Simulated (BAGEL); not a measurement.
**A workflow on AlH2F (SMILES [F][AlH2])**

We compute the energy (singlet AlH2F, HF/6-31G*), then a structure relaxation (triplet AlH2F, CASSCF(4,3)/6-31G*) of AlFH2. 

The results are computed with BAGEL 1.2.2.

3 further runs of the same task are left out: 3 that didn't finish.

### Step 1. The system as given

The species is AlH2F (4 atoms), meant as a singlet with charge 0. As SMILES, `[F][AlH2]`. The shape comes from a force field and isn't a relaxed structure.

Bond lengths: F1–Al2 1.802 Å, Al2–H3 1.608 Å, Al2–H4 1.645 Å. Angles: F1–Al2–H3 119.5°, F1–Al2–H4 120.4°, H3–Al2–H4 120.1°.

### Step 2. The energy at HF/6-31G(d) (density fitting with tzvpp-jkfit, spherical functions) (run 1)

input.json

```json
{ "bagel" : [

{
  "title" : "molecule",
  "basis" : "6-31gs.json",
  "df_basis" : "tzvpp-jkfit",
  "angstrom" : true,
  "geometry" : [
    { "atom" : "F", "xyz" : [      -0.367500,      -0.045100,       1.710000 ] },
    { "atom" : "Al", "xyz" : [       0.010300,      -0.013600,      -0.051500 ] },
    { "atom" : "H", "xyz" : [      -0.384100,      -1.273900,      -0.968900 ] },
    { "atom" : "H", "xyz" : [       0.796800,       1.272300,      -0.710000 ] }
  ]
},

{
  "title" : "hf"
},

{
  "title" : "print",
  "file" : "orbitals.molden",
  "orbitals" : true
}

]}
```

The basis set 6-31G* is read from a file made from the Basis Set Exchange's data (not shown).

On the command line:

```
$ BAGEL_NUM_THREADS=1 BAGEL input.json > input.out
```

What it wrote:

```text
* using 1 threads per process

  ===============================================================
  ===============================================================

  *** Geometry ***

  { "atom" : "F", "xyz" : [     -0.694474,     -0.085227,      3.231432 ] },
  { "atom" : "Al", "xyz" : [      0.019464,     -0.025700,     -0.097321 ] },
  { "atom" : "H", "xyz" : [     -0.725844,     -2.407322,     -1.830956 ] },
  { "atom" : "H", "xyz" : [      1.505734,      2.404299,     -1.341706 ] },

  Number of auxiliary basis functions:      241

  Since a DF basis is specified, we compute 2- and 3-index integrals:
    o Being stored without compression. Storage requirement is 0.002 GB

  Number of basis functions:       36
  Number of electrons      :       24

    * METHOD: MOLECULE                             0.05

  *** RHF ***

  === Nuclear Repulsion ===
    46.2177749081

      * DIIS with orbital gradients will be used.

  === RHF iteration (6-31gs.json) ===
      0       -342.39806197          0.03603837           0.01
      1       -342.48121127          0.02594745           0.01
      2       -342.54578076          0.00182916           0.01
      3       -342.54651893          0.00026640           0.01
      4       -342.54653331          0.00005792           0.01
      5       -342.54653427          0.00001669           0.01
      6       -342.54653436          0.00000361           0.01
      7       -342.54653436          0.00000055           0.01
      8       -342.54653436          0.00000017           0.01
      9       -342.54653436          0.00000005           0.01
     10       -342.54653436          0.00000001           0.01
    * SCF iteration converged.

    * Permanent dipole moment:
           (   -0.116787,    -0.014946,     0.730305) a.u.

    * METHOD: HF                                   0.13

    * METHOD: PRINT                                0.00

  ===============================================================
```

Run time: 0.32 s. Hardware: 1 thread of Arm Neoverse V1, shared host.

### Step 3. The triplet: a geometry optimisation at CASSCF(4,3)/6-31G(d) (density fitting with tzvpp-jkfit, spherical functions, 2 states averaged) (run 2)

input.json

```json
{ "bagel" : [

{
  "title" : "molecule",
  "basis" : "6-31gs.json",
  "df_basis" : "tzvpp-jkfit",
  "angstrom" : true,
  "geometry" : [
    { "atom" : "F", "xyz" : [   -0.367500,   -0.045100,    1.710000 ] },
    { "atom" : "Al", "xyz" : [    0.010300,   -0.013600,   -0.051500 ] },
    { "atom" : "H", "xyz" : [   -0.384100,   -1.273900,   -0.968900 ] },
    { "atom" : "H", "xyz" : [    0.796800,    1.272300,   -0.710000 ] }
  ]
},
{
  "title" : "hf"
},
{
  "title" : "optimize",
  "internal" : false,
  "maxiter" : 40,
  "method" : [
    {
      "title" : "casscf",
      "nstate" : 2,
      "nact" : 3,
      "nclosed" : 10,
      "nspin" : 2,
      "active" : [11, 12, 13],
      "maxiter" : 200,
      "natocc" : true,
      "maxiter_micro" : 50
    }
  ]
}

]}
```

The basis set 6-31G* is read from a file made from the Basis Set Exchange's data (not shown).

On the command line:

```
$ BAGEL_NUM_THREADS=1 BAGEL input.json > input.out
```

What it wrote:

```text
* using 1 threads per process

  ===============================================================
  ===============================================================

  *** Geometry ***

  { "atom" : "F", "xyz" : [     -0.694474,     -0.085227,      3.231432 ] },
  { "atom" : "Al", "xyz" : [      0.019464,     -0.025700,     -0.097321 ] },
  { "atom" : "H", "xyz" : [     -0.725844,     -2.407322,     -1.830956 ] },
  { "atom" : "H", "xyz" : [      1.505734,      2.404299,     -1.341706 ] },

  Number of auxiliary basis functions:      241

  Since a DF basis is specified, we compute 2- and 3-index integrals:
    o Being stored without compression. Storage requirement is 0.002 GB

  Number of basis functions:       36
  Number of electrons      :       24

    * METHOD: MOLECULE                             0.05

  *** RHF ***

  === Nuclear Repulsion ===
    46.2177749081

[... 8 lines left out ...]
    * SCF iteration converged.
[... 1 line left out ...]
    * Permanent dipole moment:
[... 29 lines left out ...]
    * Second-order optimization converged. *
[... 9 lines left out ...]
     * ci vector, state   0, <S^2> = 2.0000
[... 3 lines left out ...]
     * ci vector, state   1, <S^2> = 2.0000
[... 2 lines left out ...]
    * Permanent dipole moment: Unrelaxed
[... 9 lines left out ...]
    * Permanent dipole moment: Relaxed
[... 22 lines left out ...]
  === Convergence status ===

                         Maximum     Tolerance   Converged?
  * Gradient            0.086017      0.000300           No
  * Displacement        0.084919      0.001200           No
  * Energy change    -342.322705      0.000001           No

  *** Geometry optimization started ***
     iter         energy               grad rms       time

      1       -342.32270539          0.03303486        0.77
      2       -342.33342140          0.02183820        0.78
      3       -342.34092026          0.03055017        0.76
[... 35 lines of this table left out ...]
     39       -342.38125555          0.02966046        0.76

  *** Geometry ***

  { "atom" : "F", "xyz" : [     -0.643896,     -0.081069,      2.997716 ] },
  { "atom" : "Al", "xyz" : [     -0.188571,     -0.020044,      0.054456 ] },
  { "atom" : "H", "xyz" : [      2.736784,     -2.355143,     -0.836703 ] },
  { "atom" : "H", "xyz" : [      0.292357,      2.241161,     -2.205616 ] },

    * METHOD: OPTIMIZE                            31.65

  ===============================================================
```

Wall time 32 s (1 thread of Arm Neoverse V1, shared host).

The iterations ended before the threshold was met.

### Step 4. Outcome

```
                       quantity                      value
 run 1, HF/6-31G*: total energy              -342.54653 Eh
run 1, HF/6-31G*: dipole moment                     1.88 D
  run 1, HF/6-31G*: HOMO energy                  -11.97 eV
  run 1, HF/6-31G*: LUMO energy                    1.10 eV
run 1, HF/6-31G*: HOMO–LUMO gap                   13.07 eV
                        triplet  no result (not converged)
```

**Reading.** 1 of the 2 runs did not end normally.
